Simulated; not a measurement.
Molecular dynamics of H3MgOS, charge +1

input.yaml

```yaml
crystal:
  periodic: [false, false, false]
  atoms:
    - { symbol: O, position_ang: [-0.873121, 0.088773, -0.982594] }
    - { symbol: S, position_ang: [0.883922, -0.454657, -0.886133] }
    - { symbol: Mg, position_ang: [1.159079, -0.067972, 1.559788] }
    - { symbol: H, position_ang: [-1.446468, -0.637592, -1.300549] }
    - { symbol: H, position_ang: [-0.970618, 0.850088, -1.589504] }
    - { symbol: H, position_ang: [1.247206, 0.221351, 3.198993] }
total_charge: 1
basis:
  gaussian: { orbitals: def2-SVP }
hamiltonian:
  xc: pbe0
md:
  timestep: 0.5
  n_steps: 250
  ensemble: nvt_langevin
  temperature: 100.0
  initial_velocities: maxwell_boltzmann
  seed: 348037
  friction: 0.005
scf:
  lower_state_search: "off"
```

Launched with:

```bash
$ dft run input.yaml --threads 1 --pin off --max-ram 2048MiB --backend cpu --events-out ev --progress --plain --runs-dir out
```

It starts from a relaxed structure.

Output, in part (one step line in 9, the closing report, with atoms numbered from 0; the dipole of an ion depends on the origin):

```
md step     0: t =     0.00 fs  T =    83.3 K  F+E_penalty+E_count = -18351.47184810 eV  E_kin = 0.064630 eV  (14 SCF iters)
md step     9: t =     4.50 fs  T =    68.2 K  F+E_penalty+E_count = -18351.46321921 eV  E_kin = 0.052877 eV  (15 SCF iters)
md step    18: t =     9.00 fs  T =    59.6 K  F+E_penalty+E_count = -18351.45211720 eV  E_kin = 0.046255 eV  (14 SCF iters)
md step    27: t =    13.50 fs  T =    41.2 K  F+E_penalty+E_count = -18351.44506645 eV  E_kin = 0.031991 eV  (14 SCF iters)
md step    36: t =    18.00 fs  T =    57.6 K  F+E_penalty+E_count = -18351.45178655 eV  E_kin = 0.044693 eV  (14 SCF iters)
md step    45: t =    22.50 fs  T =    50.7 K  F+E_penalty+E_count = -18351.44448477 eV  E_kin = 0.039355 eV  (14 SCF iters)
md step    54: t =    27.00 fs  T =    55.7 K  F+E_penalty+E_count = -18351.44226155 eV  E_kin = 0.043192 eV  (14 SCF iters)
md step    63: t =    31.50 fs  T =    52.9 K  F+E_penalty+E_count = -18351.43777845 eV  E_kin = 0.041002 eV  (14 SCF iters)
md step    72: t =    36.00 fs  T =    44.0 K  F+E_penalty+E_count = -18351.43925552 eV  E_kin = 0.034129 eV  (14 SCF iters)
md step    81: t =    40.50 fs  T =    58.6 K  F+E_penalty+E_count = -18351.44267658 eV  E_kin = 0.045460 eV  (14 SCF iters)
md step    90: t =    45.00 fs  T =    54.2 K  F+E_penalty+E_count = -18351.43773887 eV  E_kin = 0.042054 eV  (14 SCF iters)
md step    99: t =    49.50 fs  T =    64.5 K  F+E_penalty+E_count = -18351.43930550 eV  E_kin = 0.050023 eV  (14 SCF iters)
md step   108: t =    54.00 fs  T =    55.9 K  F+E_penalty+E_count = -18351.44658640 eV  E_kin = 0.043374 eV  (14 SCF iters)
md step   117: t =    58.50 fs  T =    59.4 K  F+E_penalty+E_count = -18351.45412353 eV  E_kin = 0.046058 eV  (14 SCF iters)
md step   126: t =    63.00 fs  T =    64.0 K  F+E_penalty+E_count = -18351.45644580 eV  E_kin = 0.049612 eV  (15 SCF iters)
md step   135: t =    67.50 fs  T =    57.2 K  F+E_penalty+E_count = -18351.45251550 eV  E_kin = 0.044381 eV  (14 SCF iters)
md step   144: t =    72.00 fs  T =    60.6 K  F+E_penalty+E_count = -18351.45546600 eV  E_kin = 0.047026 eV  (14 SCF iters)
md step   153: t =    76.50 fs  T =    68.5 K  F+E_penalty+E_count = -18351.45564104 eV  E_kin = 0.053127 eV  (15 SCF iters)
md step   162: t =    81.00 fs  T =    57.5 K  F+E_penalty+E_count = -18351.44416150 eV  E_kin = 0.044571 eV  (14 SCF iters)
md step   171: t =    85.50 fs  T =    59.4 K  F+E_penalty+E_count = -18351.44543249 eV  E_kin = 0.046085 eV  (14 SCF iters)
md step   180: t =    90.00 fs  T =    72.2 K  F+E_penalty+E_count = -18351.44457740 eV  E_kin = 0.056024 eV  (14 SCF iters)
md step   189: t =    94.50 fs  T =    77.4 K  F+E_penalty+E_count = -18351.45142491 eV  E_kin = 0.060050 eV  (21 SCF iters)
md step   198: t =    99.00 fs  T =    79.6 K  F+E_penalty+E_count = -18351.43966240 eV  E_kin = 0.061764 eV  (15 SCF iters)
md step   207: t =   103.50 fs  T =    76.8 K  F+E_penalty+E_count = -18351.44513249 eV  E_kin = 0.059589 eV  (14 SCF iters)
md step   216: t =   108.00 fs  T =    65.1 K  F+E_penalty+E_count = -18351.43463396 eV  E_kin = 0.050451 eV  (14 SCF iters)
md step   225: t =   112.50 fs  T =    88.8 K  F+E_penalty+E_count = -18351.45508317 eV  E_kin = 0.068852 eV  (14 SCF iters)
md step   234: t =   117.00 fs  T =    83.7 K  F+E_penalty+E_count = -18351.45551862 eV  E_kin = 0.064904 eV  (14 SCF iters)
md step   243: t =   121.50 fs  T =    91.4 K  F+E_penalty+E_count = -18351.46140183 eV  E_kin = 0.070893 eV  (14 SCF iters)
md step   250: t =   125.00 fs  T =    64.0 K  F+E_penalty+E_count = -18351.45290519 eV  E_kin = 0.049619 eV  (14 SCF iters)
Total energy: -18351.45293857 eV, -674.4034564309 hartree
Atom 0 at    -0.935872    -0.087370    -0.918098 Å, force     0.480604    -0.122266     0.468499 eV/Å
Atom 1 at     0.838925    -0.592248    -0.864920 Å, force     0.089554     0.103042     0.029439 eV/Å
Atom 2 at     1.279066     0.201319     1.457374 Å, force     0.005257     0.035002     0.283193 eV/Å
Atom 3 at    -1.446079    -0.886501    -1.112201 Å, force    -0.456890    -0.337655    -0.091990 eV/Å
Atom 4 at    -1.085007     0.555494    -1.625625 Å, force    -0.106799     0.378039    -0.412369 eV/Å
Atom 5 at     1.424472     0.682050     3.076421 Å, force    -0.011726    -0.056162    -0.276772 eV/Å
Dipole moment:    -0.599658     0.073919    -0.410740 e Å
```

The run went to its last step. The mean temperature of the second half is 35 % below the set value. A run of 0.12 ps of so small a system gives no equilibrium averages.

The same pairs are bonded in the first frame and the last. Pairs count as bonded within 1.25 times the sum of covalent radii (0.12 Å more for H–H).

Last frame:

```xyz
6
Properties=species:S:1:pos:R:3
O -0.936 -0.087 -0.918
S 0.839 -0.592 -0.865
Mg 1.279 0.201 1.457
H -1.446 -0.886 -1.112
H -1.085 0.555 -1.626
H 1.425 0.682 3.076
```

Run time: 5.3 min on 1 thread of AMD EPYC 7R43 64-Core Processor (Zen 3) (shared host), peak memory 0.12 GiB.
